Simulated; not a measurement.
Elastic constant C44 (GPa) of 37 elemental metals, computed with LDA (PAW) and with PBEsol (plane waves, PAW). The set holds measured phases with no doubt noted on the run or the magnetic state but for the caveats below. 6 more of the class have both values but aren't in it, for one of these reasons: built or high-temperature cells, doubts on the run or the magnetic state, unlike cells, values of zero, layered or molecular crystals. Solids without a value at one level (not run, failed, or a magnetic order lost), or held back for tests, aren't counted.

Every twentieth of the way through the set, in order of the shift (worked out from unrounded values):

```json
[
 {"solid": "hcp Cd", "LDA": "18.5", "PBEsol": "15.9", "shift (%)": "-13.8"},
 {"solid": "bcc Cs", "LDA": "1.70", "PBEsol": "1.48", "shift (%)": "-12.7"},
 {"solid": "fcc Ag", "LDA": "61.9", "PBEsol": "55.8", "shift (%)": "-9.9"},
 {"solid": "bcc Na", "LDA": "7.24", "PBEsol": "6.54", "shift (%)": "-9.7"},
 {"solid": "bcc Rb", "LDA": "2.34", "PBEsol": "2.15", "shift (%)": "-8.2"},
 {"solid": "white tin (β-Sn)", "LDA": "25.2", "PBEsol": "23.1", "shift (%)": "-8.0"},
 {"solid": "hcp Lu", "LDA": "36.5", "PBEsol": "34.1", "shift (%)": "-6.6"},
 {"solid": "hcp Sc", "LDA": "34.3", "PBEsol": "32.2", "shift (%)": "-6.1"},
 {"solid": "fcc Pd", "LDA": "79.0", "PBEsol": "74.3", "shift (%)": "-6.0"},
 {"solid": "hcp Tl", "LDA": "9.29", "PBEsol": "8.76", "shift (%)": "-5.7"},
 {"solid": "fcc Rh", "LDA": "222", "PBEsol": "211", "shift (%)": "-4.9"},
 {"solid": "fcc Pb", "LDA": "21.1", "PBEsol": "20.2", "shift (%)": "-4.6"},
 {"solid": "fcc Ni", "LDA": "161", "PBEsol": "154", "shift (%)": "-4.5"},
 {"solid": "hcp Be", "LDA": "178", "PBEsol": "170", "shift (%)": "-4.2"},
 {"solid": "hcp Re", "LDA": "180", "PBEsol": "174", "shift (%)": "-3.7"},
 {"solid": "fcc Au", "LDA": "40.9", "PBEsol": "39.6", "shift (%)": "-3.3"},
 {"solid": "bcc Li", "LDA": "11.9", "PBEsol": "11.6", "shift (%)": "-2.4"},
 {"solid": "hcp Y", "LDA": "25.9", "PBEsol": "26.4", "shift (%)": "+1.9"},
 {"solid": "fcc Al", "LDA": "30.2", "PBEsol": "31.0", "shift (%)": "+2.7"},
 {"solid": "hcp Ti", "LDA": "36.5", "PBEsol": "43.0", "shift (%)": "+17.9"},
 {"solid": "hcp Zr", "LDA": "17.0", "PBEsol": "22.2", "shift (%)": "+30"}
]
```

The shift from LDA to PBEsol has a median of -4.9 %, and eight in ten lie between -10.0 % and +6.7 %; PBEsol is the larger in 6 of 37. Each level is at its own cell, so the shift holds the change of volume too.

The program's runs of these crystals have no spin polarisation, but for bcc Fe, hcp Co, fcc Ni.

Density-functional runs with spin start from parallel moments for bcc Fe, parallel moments for hcp Co, parallel moments for fcc Ni.

Spin–orbit coupling is left out, also for the solids with elements from indium on (fcc Pt, hcp Os, bcc Ba, white tin (β-Sn), double-hcp La, hcp Tl, fcc Ir, hcp Re, bcc Cs, hcp Hf and 3 more); its size isn't shown.

Each level is taken at its own relaxed cell. The program's density-functional and Hartree–Fock values are scalar-relativistic unless marked +SOC, with PAW data made under PBE.

The program is a quantum-chemistry and plane-wave code.
